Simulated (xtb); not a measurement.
# H2NO (SMILES N[O]) at 3 levels

We compute a comparison of 3 runs (GFN-FF, GFN0-xTB, GFN1-xTB) of H2NO. 

The calculation is run with xtb 6.7.1.

6 further runs of the same task are left out: 4 that didn't finish, 2 set aside as unsound or not needed.

### 1 Starting point

H2NO has 4 atoms, charge 0, and is taken as a doublet. As SMILES, `N[O]`. The shape is that of a GFN2-xTB optimisation.

Bond lengths: N1–O2 1.277 Å, N1–H3 1.017 Å, N1–H4 1.017 Å. Angles: O2–N1–H3 118.4°, O2–N1–H4 118.4°, H3–N1–H4 119.4°.

### 2 Energy and forces at GFN-FF (run 1)

File geom.xyz:

```xyz
4

N     -0.015110     0.041110    -0.107550
O      0.804330     0.357230     0.819800
H     -0.968410     0.390510    -0.050090
H      0.179190    -0.788850    -0.662160
```

The run is started by

```console
xtb -u 1 --gfnff --grad --parallel 1 -- geom.xyz > run.log 2> xtb.err
```

What it wrote:

```text
* xtb version 6.7.1
[...]
         ::                     SUMMARY                     ::
         :::::::::::::::::::::::::::::::::::::::::::::::::::::
         :: total energy              -0.625667147965 Eh    ::
         :: gradient norm              0.115383640572 Eh/a0 ::
         ::.................................................::
         :: bond energy               -0.608952560206 Eh    ::
         :: angle energy               0.000118598803 Eh    ::
         :: torsion energy             0.000129933796 Eh    ::
         :: repulsion energy           0.023182437572 Eh    ::
         :: electrostat energy        -0.039665237638 Eh    ::
         :: dispersion energy         -0.000480320291 Eh    ::
         :: HB energy                  0.000000000000 Eh    ::
         :: XB energy                  0.000000000000 Eh    ::
         :: bonded atm energy          0.000000000000 Eh    ::
         :: external energy            0.000000000000 Eh    ::
         :: add. restraining           0.000000000000 Eh    ::
         :: total charge               0.000000000000 e     ::
[...]
molecular dipole:
                 x           y           z       tot (Debye)
 q only:       -0.667      -0.325      -0.625       2.465
           -------------------------------------------------
          | TOTAL ENERGY               -0.625667147965 Eh   |
          | GRADIENT NORM               0.115383640572 Eh/α |
           -------------------------------------------------
########################################################################
[WARNING] Runtime exception occurred
-1- gfnff_setup: Could not read topology file.
########################################################################
[...]
```

Standard error:

```text
normal termination of xtb
```

Run time: 0.014 s. Hardware: 1 thread of Arm Neoverse V1, shared host.

### 3 Energy and gradient at GFN0-xTB (run 2)

File .CHRG:

```
0
```

File .UHF:

```
1
```

File coord:

```
$coord
     -0.028553761743      0.077686640983     -0.203240044704  n
      1.519963413820      0.675066863500      1.549197476968  o
     -1.830029676349      0.737956948928     -0.094656381583  h
      0.338620024272     -1.490710453411     -1.251301050682  h
$end
```

The run is started by

```console
xtb coord --gfn 0 --grad | tee out.txt
```

What it wrote:

```text
* xtb version 6.7.1
[...]
          :  # basis functions                  12          :
[...]
          :  # electrons                        13          :
[...]
 Zeroth order Hamiltonian       ...        0 min,  0.000 sec ( 25.552%)
[...]
         ::                     SUMMARY                     ::
         :::::::::::::::::::::::::::::::::::::::::::::::::::::
         :: total energy              -7.209152209608 Eh    ::
         :: gradient norm              0.022230517761 Eh/a0 ::
         :: HOMO-LUMO gap              4.908361105344 eV    ::
         ::.................................................::
         :: H0 energy                 -7.192092985062 Eh    ::
         :: repulsion energy           0.048284577658 Eh    ::
         :: electrostat energy        -0.052249491766 Eh    ::
         :: -> Gsolv                   0.000000000000 Eh    ::
         ::    -> Gsasa                0.000000000000 Eh    ::
         ::    -> Gshift               0.000000000000 Eh    ::
         :: dispersion energy         -0.000264147152 Eh    ::
         :: short-range corr.         -0.012830163286 Eh    ::
         :: add. restraining           0.000000000000 Eh    ::
         :: total charge              -0.000000000000 e     ::
         :::::::::::::::::::::::::::::::::::::::::::::::::::::
[...]
         7        1.0000           -0.3515428              -9.5660 (HOMO)
         8                         -0.1711638              -4.6576 (LUMO)
[...]
          | TOTAL ENERGY               -7.209152209608 Eh   |
          | GRADIENT NORM               0.022230517761 Eh/α |
          | HOMO-LUMO GAP               4.908361105344 eV   |
           -------------------------------------------------
[...]
```

Standard error:

```text
normal termination of xtb
```

Wall time 0.022 s (1 thread of Arm Neoverse V1, shared host).

### 4 Energy and forces at GFN1-xTB (run 3)

.CHRG is that of step 3.

.UHF is that of step 3.

File input.xyz:

```xyz
4

N     -0.01511     0.04111    -0.10755
O      0.80433     0.35723     0.81980
H     -0.96841     0.39051    -0.05009
H      0.17919    -0.78885    -0.66216
```

The run is started by

```console
xtb input.xyz --grad --json --gfn1 | tee xtb.out
```

What it wrote:

```text
* xtb version 6.7.1
[...]
          :  # basis functions                  12          :
[...]
          :  # electrons                        13          :
[...]
          :  Hamiltonian                  GFN1-xTB          :
[...]
          :  net charge                          0          :
          :  unpaired electrons                  1          :
[...]
   *** convergence criteria satisfied after 8 iterations ***
[...]
         ::                     SUMMARY                     ::
         :::::::::::::::::::::::::::::::::::::::::::::::::::::
         :: total energy              -8.857554215609 Eh    ::
         :: gradient norm              0.008118214740 Eh/a0 ::
         :: HOMO-LUMO gap              5.734519826179 eV    ::
         ::.................................................::
         :: SCC energy                -8.903208123187 Eh    ::
         :: -> electrostatic           0.049405336506 Eh    ::
         :: repulsion energy           0.046034028310 Eh    ::
         :: dispersion energy         -0.000380120732 Eh    ::
         :: halogen bond corr.         0.000000000000 Eh    ::
         :: add. restraining           0.000000000000 Eh    ::
         :: total charge              -0.000000000000 e     ::
         :::::::::::::::::::::::::::::::::::::::::::::::::::::
[...]
         7        1.0000           -0.3754167             -10.2156 (HOMO)
         8                         -0.1646769              -4.4811 (LUMO)
[...]
          | TOTAL ENERGY               -8.857554215609 Eh   |
          | GRADIENT NORM               0.008118214740 Eh/α |
          | HOMO-LUMO GAP               5.734519826179 eV   |
           -------------------------------------------------
[...]
```

Standard error:

```text
normal termination of xtb
```

Run time: 0.018 s. Hardware: 1 thread of Arm Neoverse V1, shared host.

### 5 The series

| run | level | energy (Eh) | dipole moment (D) | dispersion energy (kJ/mol) | largest force (eV/Å) | wall time |
| --- | --- | --- | --- | --- | --- | --- |
| 1 | GFN-FF | -0.625667 | 2.46 | -1.26 | 4.278 | 0.014 s |
| 2 | GFN0-xTB | -7.209152 | 3.79 | -0.69 | 0.888 | 0.022 s |
| 3 | GFN1-xTB | -8.857554 | 4.74 | -1.00 | 0.349 | 0.018 s |

### 6 What came out

```
                          quantity         value
               run 3: total energy   -8.85755 Eh
              run 3: dipole moment        4.74 D
run 3: HOMO energy (partly filled)     -10.22 eV
                run 3: LUMO energy      -4.48 eV
          run 3: dispersion energy  -1.00 kJ/mol
   run 3: largest force on an atom    0.349 eV/Å
```

In words: The dipole moment (its size) runs from 2.46 D (GFN-FF) to 4.74 D (GFN1-xTB). Force-field and semi-empirical energies have zeros of their own, so their totals don't compare. All runs together took 0.054 s, the longest 0.022 s.
